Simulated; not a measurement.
BH2(SiH3) (SiBH5). The state is a singlet with charge 0. Geometry relaxed at B3LYP-D4/def2-TZVP.

```xyz
7

B    -0.3831    0.9452   -0.6304
H     0.2722    1.9360   -0.7192
H    -1.3907    0.8970   -1.2641
Si    0.2333   -0.6202    0.4706
H    -0.8791   -1.4621    0.9768
H     1.0946   -0.2363    1.6165
H     1.0528   -1.4595   -0.4502
```

Problem. Estimate the harmonic wavenumbers at RKS B3LYP-D4/def2-TZVP (unscaled). Is this a minimum?

Solution. 72, 404, 445, 634, 755, 896, 929, 934, 974, 1186, 2178, 2215, 2218, 2593, 2672 cm⁻¹. Yes, no mode is imaginary beyond noise. Zero-point energy 114.3 kJ/mol. Run time 14 s (4 threads of Arm Neoverse V2 on a shared host).
